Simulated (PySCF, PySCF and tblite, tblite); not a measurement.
# (CH3CH2)2CHF (C5H11F): conformers and averaged spectra, part 3 of 4

PySCF and tblite. Atoms count from 0. Earlier steps stand in the parts before.

## Step 11: Couplings, conformer 2: B3LYP/pcJ-1+6-31G*

The job: settings as JSON, then the geometry in Å.

```
{"job": {"xc": "B3LYP", "basis": {"default": "6-31G*", "H": "pcJ-1", "F": "pcJ-1"}, "nuclei": ["H", "F", "P", "Si", "B"], "kind": "j"}, "charge": 0, "multiplicity": 1}
C      2.531347     0.252476     0.054613
C      1.256570    -0.506478    -0.296065
C      0.007512     0.224262     0.190520
F      0.055168     0.303138     1.574571
C     -1.288048    -0.477230    -0.209790
C     -2.518607     0.311351     0.223577
H      3.406430    -0.311808    -0.257613
H      2.586681     0.412724     1.128490
H      2.549355     1.221134    -0.440554
H      1.279687    -1.495497     0.165951
H      1.181529    -0.634844    -1.376959
H      0.007790     1.265422    -0.159761
H     -1.302903    -1.464880     0.255299
H     -1.288719    -0.608605    -1.292933
H     -2.498097     0.474675     1.298230
H     -3.425348    -0.233123    -0.027544
H     -2.547345     1.279311    -0.272334
```

Standard output:

```text
coarse grid: 13336 points
cycle   1  E = -296.9751354564  dE =  3.442e-01  |g| = 6.221e-01  |ddm| = 3.077e+00
cycle   2  E = -296.9293529744  dE =  4.578e-02  |g| = 8.349e-01  |ddm| = 1.033e+00
cycle   3  E = -297.0560680059  dE = -1.267e-01  |g| = 8.602e-02  |ddm| = 5.629e-01
cycle   4  E = -297.0572099254  dE = -1.142e-03  |g| = 3.555e-02  |ddm| = 7.849e-02
cycle   5  E = -297.0574630594  dE = -2.531e-04  |g| = 3.737e-03  |ddm| = 2.807e-02
cycle   6  E = -297.0574656811  dE = -2.622e-06  |g| = 7.915e-04  |ddm| = 3.358e-03
final grid: 126736 points
cycle   7  E = -297.0289708203  dE = -8.205e-05  |g| = 8.496e-03  |ddm| = 2.469e-02
cycle   8  E = -297.0289602266  dE =  1.059e-05  |g| = 1.134e-02  |ddm| = 1.448e-02
cycle   9  E = -297.0289872218  dE = -2.700e-05  |g| = 1.186e-03  |ddm| = 8.035e-03
cycle  10  E = -297.0289874324  dE = -2.106e-07  |g| = 2.634e-04  |ddm| = 8.586e-04
cycle  11  E = -297.0289874449  dE = -1.252e-08  |g| = 3.281e-05  |ddm| = 1.829e-04
cycle  12  E = -297.0289874451  dE = -2.237e-10  |g| = 1.244e-05  |ddm| = 3.994e-05
converged SCF energy = -297.0289874451

Indirect spin-spin couplings (Hz)
  i      j    bonds     total        FC       PSO       DSO        SD
  3 F    6 H    4      0.550     1.003     0.883    -1.195    -0.141
  3 F    7 H    4      1.575     1.376    -0.813     1.171    -0.160
  3 F    9 H    3     12.337    11.008     1.667     0.074    -0.411
  3 F   10 H    3     34.963    36.883     0.228    -1.991    -0.157
  3 F   11 H    2     58.160    53.788     8.553    -0.639    -3.541
  3 F   12 H    3     12.424    11.097     1.662     0.077    -0.413
  3 F   13 H    3     34.980    36.899     0.229    -1.991    -0.157
  3 F   14 H    4      1.558     1.357    -0.809     1.170    -0.159
  3 F   15 H    4      0.527     0.980     0.882    -1.194    -0.141
  6 H    7 H    2    -14.143   -13.593     2.099    -2.649         -
  6 H    8 H    2    -13.829   -13.283     2.163    -2.710         -
  6 H    9 H    3      3.762     3.866     0.236    -0.340         -
  6 H   10 H    3      3.534     3.704     0.388    -0.558         -
  6 H   11 H    4     -0.662    -0.209     1.013    -1.465         -
  6 H   12 H    5     -0.292    -0.066     0.630    -0.856         -
  6 H   13 H    5     -0.228    -0.007     0.591    -0.812         -
  6 H   14 H    6     -0.209     0.030     0.683    -0.922         -
  6 H   16 H    6     -0.201     0.023     0.595    -0.819         -
  7 H    8 H    2    -13.496   -12.987     2.000    -2.509         -
  7 H    9 H    3      3.649     3.782     0.258    -0.391         -
  7 H   10 H    3     15.041    15.973     1.868    -2.800         -
  7 H   11 H    4     -0.323    -0.234     0.098    -0.187         -
  7 H   12 H    5     -0.167     0.027     0.570    -0.764         -
  7 H   13 H    5     -0.326     0.007     0.848    -1.181         -
  7 H   15 H    6     -0.209     0.030     0.683    -0.922         -
  8 H    9 H    3     13.973    14.901     1.868    -2.797         -
  8 H   10 H    3      4.295     4.397     0.287    -0.390         -
  8 H   11 H    4      0.172    -0.273    -1.137     1.582         -
  8 H   15 H    6     -0.201     0.023     0.596    -0.820         -
  9 H   10 H    2    -14.218   -13.891     1.719    -2.046         -
  9 H   11 H    3     10.322    11.268     1.767    -2.714         -
  9 H   12 H    4      0.372    -0.083    -1.094     1.549         -
  9 H   14 H    5     -0.169     0.026     0.571    -0.766         -
  9 H   15 H    5     -0.292    -0.066     0.630    -0.855         -
 10 H   11 H    3      1.043     1.124     0.237    -0.318         -
 10 H   13 H    4      1.251     0.733    -1.236     1.754         -
 10 H   14 H    5     -0.326     0.007     0.847    -1.180         -
 10 H   15 H    5     -0.228    -0.007     0.591    -0.812         -
 11 H   12 H    3     10.310    11.257     1.767    -2.714         -
 11 H   13 H    3      1.028     1.111     0.240    -0.323         -
 11 H   14 H    4     -0.321    -0.233     0.095    -0.183         -
 11 H   15 H    4     -0.661    -0.209     1.013    -1.466         -
 11 H   16 H    4      0.172    -0.273    -1.137     1.581         -
 12 H   13 H    2    -14.229   -13.902     1.719    -2.045         -
 12 H   14 H    3      3.642     3.775     0.259    -0.393         -
 12 H   15 H    3      3.769     3.873     0.235    -0.339         -
 12 H   16 H    3     13.970    14.899     1.869    -2.797         -
 13 H   14 H    3     15.047    15.979     1.868    -2.800         -
 13 H   15 H    3      3.527     3.697     0.388    -0.558         -
 13 H   16 H    3      4.305     4.407     0.286    -0.389         -
 14 H   15 H    2    -14.140   -13.590     2.100    -2.650         -
 14 H   16 H    2    -13.498   -12.989     2.001    -2.510         -
 15 H   16 H    2    -13.823   -13.276     2.164    -2.711         -
```

It took 38 s on 1 thread of Arm Neoverse V1, shared host; peak memory 0.89 GiB.

Key values: HOMO -8.47 eV, LUMO 1.39 eV; dipole 1.75 D.

## Step 12: Couplings, conformer 3: B3LYP/pcJ-1+6-31G*

The job: settings as JSON, then the geometry in Å.

```
{"job": {"xc": "B3LYP", "basis": {"default": "6-31G*", "H": "pcJ-1", "F": "pcJ-1"}, "nuclei": ["H", "F", "P", "Si", "B"], "kind": "j"}, "charge": 0, "multiplicity": 1}
C      2.136886     0.227874     0.651641
C      1.305748    -0.827075    -0.070480
C     -0.086433    -0.333414    -0.466058
F      0.054904     0.677494    -1.405912
C     -0.924888     0.194719     0.694638
C     -2.368566     0.448702     0.275602
H      2.159326     1.146078     0.069845
H      3.157691    -0.124554     0.777613
H      1.727530     0.444809     1.634850
H      1.188851    -1.712795     0.556173
H      1.823610    -1.125205    -0.984781
H     -0.626824    -1.136510    -0.987096
H     -0.482645     1.126850     1.047906
H     -0.891519    -0.535400     1.504791
H     -2.935216     0.869713     1.102389
H     -2.847251    -0.477663    -0.035344
H     -2.398203     1.148404    -0.556078
```

Standard output:

```text
coarse grid: 13336 points
cycle   1  E = -296.9737566101  dE =  3.472e-01  |g| = 6.242e-01  |ddm| = 3.073e+00
cycle   2  E = -296.9260258731  dE =  4.773e-02  |g| = 8.412e-01  |ddm| = 1.042e+00
cycle   3  E = -297.0551246587  dE = -1.291e-01  |g| = 8.225e-02  |ddm| = 5.720e-01
cycle   4  E = -297.0561254970  dE = -1.001e-03  |g| = 3.687e-02  |ddm| = 7.703e-02
cycle   5  E = -297.0563965641  dE = -2.711e-04  |g| = 4.073e-03  |ddm| = 2.973e-02
cycle   6  E = -297.0563997861  dE = -3.222e-06  |g| = 1.011e-03  |ddm| = 4.220e-03
final grid: 126736 points
cycle   7  E = -297.0272032710  dE = -8.281e-05  |g| = 8.392e-03  |ddm| = 2.769e-02
cycle   8  E = -297.0271919665  dE =  1.130e-05  |g| = 1.137e-02  |ddm| = 1.452e-02
cycle   9  E = -297.0272192015  dE = -2.724e-05  |g| = 1.142e-03  |ddm| = 8.278e-03
cycle  10  E = -297.0272193935  dE = -1.919e-07  |g| = 2.885e-04  |ddm| = 8.572e-04
cycle  11  E = -297.0272194086  dE = -1.513e-08  |g| = 3.842e-05  |ddm| = 2.181e-04
cycle  12  E = -297.0272194089  dE = -3.188e-10  |g| = 1.205e-05  |ddm| = 4.617e-05
converged SCF energy = -297.0272194089

Indirect spin-spin couplings (Hz)
  i      j    bonds     total        FC       PSO       DSO        SD
  3 F    6 H    4      0.850     0.658    -0.784     1.155    -0.178
  3 F    7 H    4      0.309     0.840     0.746    -1.129    -0.148
  3 F    9 H    3     36.951    38.859     0.214    -1.970    -0.153
  3 F   10 H    3      9.956     8.487     1.833     0.130    -0.494
  3 F   11 H    2     56.615    52.578     8.342    -0.690    -3.615
  3 F   12 H    3     15.855    14.482     1.607     0.250    -0.485
  3 F   13 H    3     35.014    36.672     0.468    -1.965    -0.161
  3 F   14 H    4     -0.170     0.185     0.968    -1.179    -0.144
  3 F   16 H    4      1.232     0.855    -0.527     1.066    -0.163
  6 H    7 H    2    -14.523   -13.995     2.052    -2.580         -
  6 H    8 H    2    -13.121   -12.628     1.940    -2.433         -
  6 H    9 H    3     14.739    15.662     1.855    -2.778         -
  6 H   10 H    3      2.605     2.783     0.331    -0.510         -
  6 H   11 H    4     -1.071    -0.544     1.210    -1.738         -
  6 H   12 H    5      0.343    -0.007    -0.946     1.297         -
  6 H   13 H    5     -0.215     0.064     0.606    -0.885         -
  6 H   14 H    6     -0.152     0.024     0.471    -0.647         -
  6 H   15 H    6     -0.227     0.030     0.705    -0.961         -
  7 H    8 H    2    -14.041   -13.533     2.102    -2.610         -
  7 H    9 H    3      2.575     2.786     0.462    -0.673         -
  7 H   10 H    3      5.347     5.400     0.138    -0.191         -
  7 H   13 H    5     -0.243     0.021     0.606    -0.869         -
  7 H   16 H    6     -0.270     0.003     0.739    -1.013         -
  8 H    9 H    3      5.319     5.382     0.173    -0.236         -
  8 H   10 H    3     14.561    15.478     1.846    -2.764         -
  8 H   11 H    4     -1.054    -0.528     1.063    -1.590         -
  8 H   12 H    5      0.813     0.121    -1.685     2.377         -
  8 H   13 H    5      0.339    -0.036    -0.907     1.281         -
  8 H   16 H    6     -0.154    -0.002     0.435    -0.586         -
  9 H   10 H    2    -14.524   -14.184     1.765    -2.106         -
  9 H   11 H    3      2.321     2.286    -0.020     0.056         -
  9 H   13 H    4      0.951     0.507    -1.075     1.518         -
  9 H   14 H    5     -0.282    -0.038     0.620    -0.864         -
  9 H   16 H    5     -0.309     0.021     0.835    -1.165         -
 10 H   11 H    3      4.126     4.126    -0.017     0.016         -
 10 H   12 H    4     -0.839    -0.346     1.100    -1.594         -
 10 H   15 H    5     -0.236    -0.002     0.635    -0.869         -
 10 H   16 H    5     -0.306    -0.049     0.812    -1.069         -
 11 H   12 H    3     10.294    11.222     1.757    -2.685         -
 11 H   13 H    3      0.486     0.633     0.348    -0.495         -
 11 H   14 H    4     -0.545    -0.086     1.025    -1.485         -
 11 H   15 H    4      0.163    -0.309    -1.198     1.670         -
 11 H   16 H    4     -0.286    -0.253    -0.043     0.009         -
 12 H   13 H    2    -14.122   -13.816     1.642    -1.948         -
 12 H   14 H    3      3.796     3.882     0.190    -0.275         -
 12 H   15 H    3     13.800    14.714     1.842    -2.756         -
 12 H   16 H    3      3.703     3.812     0.211    -0.319         -
 13 H   14 H    3      3.519     3.684     0.363    -0.527         -
 13 H   15 H    3      4.311     4.406     0.272    -0.367         -
 13 H   16 H    3     15.135    16.059     1.852    -2.777         -
 14 H   15 H    2    -13.748   -13.204     2.160    -2.704         -
 14 H   16 H    2    -14.195   -13.647     2.097    -2.645         -
 15 H   16 H    2    -13.489   -12.977     2.008    -2.519         -
```

Run time: 38 s. Hardware: 1 thread of Arm Neoverse V1, shared host; peak memory 0.9 GiB.

In short: HOMO -8.48 eV, LUMO 1.32 eV; dipole 1.76 D.

## Step 13: Couplings, conformer 4: B3LYP/pcJ-1+6-31G*

The job: settings as JSON, then the geometry in Å.

```
{"job": {"xc": "B3LYP", "basis": {"default": "6-31G*", "H": "pcJ-1", "F": "pcJ-1"}, "nuclei": ["H", "F", "P", "Si", "B"], "kind": "j"}, "charge": 0, "multiplicity": 1}
C      1.921455     0.469571     0.242188
C      1.073679    -0.605454    -0.424107
C     -0.150225    -0.985817     0.405820
F     -0.778285    -2.050836    -0.227077
C     -1.181925     0.121915     0.619655
C     -1.683027     0.746508    -0.677957
H      2.198123     0.168518     1.250367
H      1.385188     1.413179     0.299273
H      2.832242     0.631142    -0.328955
H      1.670597    -1.510131    -0.561071
H      0.749035    -0.274982    -1.411229
H      0.169355    -1.379177     1.381761
H     -0.743239     0.883537     1.265260
H     -2.027191    -0.321176     1.151283
H     -2.017818    -0.030778    -1.360704
H     -0.903552     1.328567    -1.163000
H     -2.521412     1.407443    -0.471418
```

Standard output:

```text
coarse grid: 13336 points
cycle   1  E = -296.9736738503  dE =  3.468e-01  |g| = 6.217e-01  |ddm| = 3.073e+00
cycle   2  E = -296.9288396355  dE =  4.483e-02  |g| = 8.302e-01  |ddm| = 1.042e+00
cycle   3  E = -297.0539873386  dE = -1.251e-01  |g| = 7.515e-02  |ddm| = 5.678e-01
cycle   4  E = -297.0547661186  dE = -7.788e-04  |g| = 3.787e-02  |ddm| = 7.361e-02
cycle   5  E = -297.0550541101  dE = -2.880e-04  |g| = 4.384e-03  |ddm| = 3.228e-02
cycle   6  E = -297.0550581003  dE = -3.990e-06  |g| = 1.148e-03  |ddm| = 5.203e-03
final grid: 126736 points
cycle   7  E = -297.0264758199  dE = -8.798e-05  |g| = 8.787e-03  |ddm| = 2.902e-02
cycle   8  E = -297.0264624583  dE =  1.336e-05  |g| = 1.209e-02  |ddm| = 1.535e-02
cycle   9  E = -297.0264932178  dE = -3.076e-05  |g| = 1.198e-03  |ddm| = 9.066e-03
cycle  10  E = -297.0264934272  dE = -2.093e-07  |g| = 3.375e-04  |ddm| = 9.621e-04
cycle  11  E = -297.0264934477  dE = -2.058e-08  |g| = 4.832e-05  |ddm| = 2.606e-04
cycle  12  E = -297.0264934483  dE = -5.334e-10  |g| = 1.266e-05  |ddm| = 6.014e-05
converged SCF energy = -297.0264934483

Indirect spin-spin couplings (Hz)
  i      j    bonds     total        FC       PSO       DSO        SD
  3 F    6 H    4     -1.776    -1.500     0.636    -1.003     0.090
  3 F    7 H    4     -2.187    -1.255     0.285    -1.181    -0.034
  3 F    8 H    4      2.999     3.278     0.858    -1.235     0.098
  3 F    9 H    3      9.829     8.873     1.375     0.183    -0.603
  3 F   10 H    3      5.949     5.017     1.305     0.003    -0.375
  3 F   11 H    2     53.843    50.007     8.223    -0.751    -3.635
  3 F   12 H    3     38.068    39.917     0.246    -1.953    -0.142
  3 F   13 H    3     11.772    10.224     1.944     0.161    -0.556
  3 F   14 H    4      0.770     0.556    -0.704     1.109    -0.191
  3 F   16 H    4      0.198     0.708     0.767    -1.126    -0.151
  6 H    7 H    2    -13.114   -12.626     2.019    -2.508         -
  6 H    8 H    2    -14.406   -13.872     2.143    -2.676         -
  6 H    9 H    3      3.013     3.179     0.379    -0.545         -
  6 H   10 H    3     14.945    15.851     1.842    -2.747         -
  6 H   11 H    4      0.182    -0.278    -1.125     1.586         -
  6 H   12 H    5      0.242     0.029    -0.596     0.809         -
  6 H   13 H    5     -0.248     0.003     0.585    -0.836         -
  6 H   14 H    6     -0.189     0.143     0.807    -1.139         -
  6 H   15 H    6     -0.210    -0.001     0.436    -0.644         -
  6 H   16 H    6     -0.267     0.018     0.685    -0.970         -
  7 H    8 H    2    -14.333   -13.829     2.099    -2.603         -
  7 H    9 H    3     15.473    16.380     1.847    -2.754         -
  7 H   10 H    3      5.083     5.145     0.131    -0.193         -
  7 H   11 H    4     -0.399    -0.188     0.384    -0.595         -
  7 H   12 H    5      0.629    -0.078    -1.743     2.449         -
  7 H   13 H    5     -0.316    -0.029     0.660    -0.947         -
  7 H   14 H    6     -0.197    -0.003     0.394    -0.587         -
  7 H   15 H    6      0.523    -0.035    -1.457     2.016         -
  8 H    9 H    3      5.519     5.605     0.193    -0.279         -
  8 H   10 H    3      2.907     3.067     0.325    -0.485         -
  8 H   11 H    4     -0.898    -0.478     0.927    -1.347         -
  8 H   13 H    5     -0.579    -0.141     1.056    -1.494         -
  8 H   14 H    6     -0.243     0.016     0.621    -0.880         -
  8 H   16 H    6     -0.304    -0.011     0.703    -0.996         -
  9 H   10 H    2    -13.657   -13.385     1.578    -1.850         -
  9 H   11 H    3      4.346     4.358     0.024    -0.035         -
  9 H   12 H    4     -0.869    -0.364     1.085    -1.589         -
  9 H   13 H    4      0.556     1.056     1.290    -1.790         -
  9 H   14 H    5     -0.222     0.015     0.592    -0.828         -
  9 H   15 H    5     -0.300    -0.017     0.684    -0.967         -
  9 H   16 H    5     -0.569    -0.124     1.096    -1.541         -
 10 H   11 H    3     11.006    11.949     1.749    -2.693         -
 10 H   12 H    4     -0.347    -0.083     0.453    -0.717         -
 10 H   13 H    4     -0.983    -0.491     1.088    -1.580         -
 10 H   14 H    5      0.365     0.004    -0.980     1.341         -
 10 H   15 H    5      0.610    -0.150    -1.901     2.661         -
 10 H   16 H    5     -0.265     0.010     0.648    -0.923         -
 11 H   12 H    3      2.517     2.457    -0.086     0.146         -
 11 H   13 H    3      3.863     3.864    -0.008     0.008         -
 11 H   14 H    4     -1.074    -0.541     1.213    -1.746         -
 11 H   15 H    4     -1.065    -0.538     1.058    -1.586         -
 12 H   13 H    2    -15.024   -14.719     1.706    -2.011         -
 12 H   14 H    3     14.895    15.804     1.827    -2.735         -
 12 H   15 H    3      5.323     5.371     0.111    -0.158         -
 12 H   16 H    3      2.589     2.785     0.425    -0.621         -
 13 H   14 H    3      2.599     2.778     0.326    -0.504         -
 13 H   15 H    3     14.436    15.340     1.823    -2.728         -
 13 H   16 H    3      5.347     5.391     0.109    -0.153         -
 14 H   15 H    2    -13.091   -12.611     1.916    -2.397         -
 14 H   16 H    2    -14.551   -14.029     2.043    -2.565         -
 15 H   16 H    2    -14.138   -13.650     2.070    -2.558         -
```

Run time: 38 s. Hardware: 1 thread of Arm Neoverse V1, shared host; peak memory 0.9 GiB.

This run: HOMO -8.48 eV, LUMO 1.16 eV; dipole 1.87 D.

[end of part 3 of 4]
